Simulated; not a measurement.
in.yaml

```yaml
crystal:
  periodic: [false, false, false]
  atoms:
    - {symbol: F, position_ang: [0.340324, 0.046217, -0.043993]}
    - {symbol: As, position_ang: [0.040324, -0.003783, -0.343993]}
    - {symbol: H, position_ang: [-0.967086, -1.034658, -0.588166]}
    - {symbol: H, position_ang: [-1.069851, 1.082909, -0.558362]}
basis:
  gaussian: {orbitals: STO-3G}
magnetization: {spin_polarized: false}
correlation: {method: bccd_t, electrons: outside_noble_gas}
```

```sh
$ dft run in.yaml --threads 1 --pin off --events-out ev --progress --plain --max-ram 2393MiB
```

(1) One thing in this input was set wrong on purpose, beside settings that are merely unusual. What is the gravest fault, and what does the program do?

Answers

(1) Atoms on top of each other. How the run ends: converged.
```
298 factors; integrals over basis functions are off by at most 1.6e-5 eV
mean field evaluation 1: about -61699.0455 eV, gradient 1.3e2 eV
mean field evaluation 2: about -61699.3195 eV, gradient 1.3e2 eV
mean field evaluation 4: about -61734.7647 eV, gradient 4.4e0 eV
mean field evaluation 8: about -61734.9298 eV, gradient 5.0e-2 eV
mean field evaluation 16: about -61734.9298 eV, gradient 5.0e-2 eV
mean field evaluation 32: about -61718.8382 eV, gradient 4.6e0 eV
mean field evaluation 64: about -61712.7541 eV, gradient 7.1e0 eV
mean field -61734.92984523 eV, -2268.7168263738 hartree, gradient 3.0e-6 eV, S^2 0.000000; 2 other end points of the search recorded, 0 dependent functions left out
15 core orbitals not correlated: weight in the atoms' cores, before any rotation towards them, 0.769 or more for the frozen orbitals, at most 0.253 for the correlated occupied ones
reference -61734.92984523 eV, -2268.7168263738 hartree; 7, 7 occupied and 3, 3 virtual orbitals, 298 factors
second order -1.09973088 eV of doubles, -0.00000000 eV of singles
cycle   1  -1.35327636 eV  change   -2.5e-1 eV  update   4.3e-2
cycle   2  -1.48033470 eV  change   -1.3e-1 eV  update   1.6e-2
cycle   3  -1.48159137 eV  change   -1.3e-3 eV  update   2.3e-3
cycle   4  -1.48164301 eV  change   -5.2e-5 eV  update   7.2e-4
cycle   5  -1.48169930 eV  change   -5.6e-5 eV  update   1.7e-4
cycle   6  -1.48167134 eV  change    2.8e-5 eV  update   3.4e-5
cycle   7  -1.48168527 eV  change   -1.4e-5 eV  update   9.1e-6
perturbative correction -0.01215506 eV, -0.0004466902 hartree
Total energy: -61736.42368556 eV, -2268.7717239932 hartree
```

The BCCD(T)/STO-3G run behind this (4 atoms in its input) took 0.21 s (wall time) on one thread of Arm Neoverse V2. The host was shared, and the program was a development build.
